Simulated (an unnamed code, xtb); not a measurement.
BH4Si−: which of two structures lies lower

Structure a: a singlet given by its coordinates. Structure b: a singlet given by its coordinates. Both are isolated ions in the gas phase, relaxed with B3LYP-D3(BJ)/def2-SVPD.

a (Å):

```yaml
atoms:
  - { symbol: B, position_ang: [-0.7874, -0.4107, -0.2237] }
  - { symbol: Si, position_ang: [0.6807, 0.6077, 0.5993] }
  - { symbol: H, position_ang: [-0.6895, -1.4931, -0.7831] }
  - { symbol: H, position_ang: [-0.1095, 0.5140, -0.9550] }
  - { symbol: H, position_ang: [1.8540, -0.2741, 0.0869] }
  - { symbol: H, position_ang: [-1.9249, 0.0274, -0.1051] }
```

Close contacts (Å): B1–Si2 1.97, B1–H3 1.22, B1–H4 1.36, B1–H6 1.22, Si2–H4 1.75, Si2–H5 1.55.

b (Å):

```yaml
atoms:
  - { symbol: B, position_ang: [-0.4168, 3.3558, 0.0223] }
  - { symbol: Si, position_ang: [-0.3626, 1.5409, -0.4834] }
  - { symbol: H, position_ang: [-0.7410, 3.6836, 1.1521] }
  - { symbol: H, position_ang: [-0.3695, 4.2428, -0.8144] }
  - { symbol: H, position_ang: [0.3364, 1.0939, -1.7493] }
  - { symbol: H, position_ang: [-0.0936, 0.4467, 0.5271] }
```

Close contacts (Å): B1–Si2 1.88, B1–H3 1.22, B1–H4 1.22, Si2–H5 1.51, Si2–H6 1.51.

Q: Which of the two would you expect CCSD(T)/def2-TZVPPD electronic energies to favour?

A: Structure b; the calculation gives E(b) − E(a) = −23.0 kJ/mol.

Level by level:

| level | geometry | E(b) − E(a) (kJ/mol) | departure from the last row (kJ/mol) | job, with rough time for the two |
| --- | --- | --- | --- | --- |
| B3LYP-D3(BJ)/def2-SVPD | B3LYP-D3(BJ)/def2-SVPD | −16.4 | +6.6 | optimisation, 23 s |
| HF/def2-TZVPPD | B3LYP-D3(BJ)/def2-SVPD | −28.9 | −5.9 | part of the CCSD(T) run |
| MP2/def2-TZVPPD | B3LYP-D3(BJ)/def2-SVPD | −20.6 | +2.4 | part of the CCSD(T) run |
| CCSD(T)/def2-TZVPPD | B3LYP-D3(BJ)/def2-SVPD | −23.0 |  | single point, 35 s |

The levels shown agree on the order. The largest departure from CCSD(T)/def2-TZVPPD is that of B3LYP-D3(BJ)/def2-SVPD, 6.6 kJ/mol. Levels run at GFN2-xTB geometries aren't shown.

With harmonic frequencies from B3LYP-D3(BJ)/def2-SVPD (ideal gas, rigid rotor, one conformer each, 298.15 K, 1 atm): on the last row, ΔE + ΔZPE = −25.7, ΔH = −24.1, ΔG = −26.8 kJ/mol.

The T1 diagnostic of structure b is large, so the coupled-cluster value is less sure. The correlated steps freeze 6 core orbitals. Mirror images aren't counted in ΔG. Codes used: unnamed code; the last row on 1 thread of Arm Neoverse V2 on a shared host.

Cost: 10 timed runs behind this (inputs of 6 atoms), on one thread of Arm Neoverse V2. The machines were shared with other jobs. The unnamed code was a development build.
